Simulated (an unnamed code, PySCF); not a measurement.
System: CHO, net charge 0, doublet state. It need not be the lowest isomer of its formula. SMILES: [CH][O]
Geometry: optimised at B3LYP-D3(BJ)/def2-TZVP (unnamed code).

Property: atomisation energy (electronic, to ground-state atoms), in kJ/mol. Cores are frozen in the correlated levels unless marked. UHF or UKS for open shells. No spin-orbit coupling. No relativistic terms. The coupled-cluster limit lacks core correlation, which all-electron functionals hold. CBS marks a two-point X^-3 extrapolation of the correlation energy; Hartree-Fock from the larger set. The bracket is a focal-point correction in the basis named.

| level | program | atomisation energy (kJ/mol) | minus last row |
|---|---|---|---|
| HF/aug-cc-pVTZ | unnamed code | 762.0 | -401.7 |
| HF/def2-QZVPP | unnamed code | 764.7 | -399.0 |
| TPSS-D3(BJ)/def2-TZVPD | PySCF + dftd3 | 1183.2 | 19.5 |
| B3LYP/def2-TZVPD | unnamed code | 1171.5 | 7.8 |
| PBE0/6-31G* | unnamed code | 1163.2 | -0.5 |
| MN15-D3(BJ)/def2-TZVPD | PySCF + dftd3 | 1166.6 | 2.9 |
| B2GP-PLYP-D3(BJ)/def2-TZVPD | unnamed code + dftd3 | 1156.3 | -7.4 |
| RPA@PBE/cc-pVTZ | unnamed code | 1073.0 | -90.7 |
| MP2/6-31G* | unnamed code | 1106.0 | -57.7 |
| MP2/CBS(aug-cc-pVTZ,aug-cc-pVQZ) | unnamed code | 1211.4 | 47.7 |
| SCS-MP2/aug-cc-pVQZ | unnamed code | 1182.2 | 18.5 |
| SCS-MP2/def2-QZVPP | unnamed code | 1178.3 | 14.6 |
| CCSD/cc-pVDZ | unnamed code | 1043.4 | -120.3 |
| CCSD/def2-QZVPPD | unnamed code | 1116.7 | -47.0 |
| CCSD(T)/6-31G* | unnamed code | 1063.1 | -100.6 |
| CCSD(T)/aug-cc-pVDZ | unnamed code | 1074.6 | -89.1 |
| CCSD(T)/cc-pVTZ | unnamed code | 1127.3 | -36.4 |
| RI-MP2/CBS(cc-pVTZ,cc-pVQZ)+[CCSD(T)-MP2]/cc-pVQZ | unnamed code | 1163.0 | -0.7 |
| RI-MP2/CBS(def2-TZVPP,def2-QZVPP)+[CCSD(T)-MP2]/def2-QZVPP | unnamed code | 1162.0 | -1.7 |
| CCSD(T)/CBS(def2-TZVPPD,def2-QZVPPD) | unnamed code | 1162.2 | -1.5 |
| CCSD(T)/CBS(aug-cc-pVTZ,aug-cc-pVQZ) | unnamed code | 1163.7 | 0.0 |
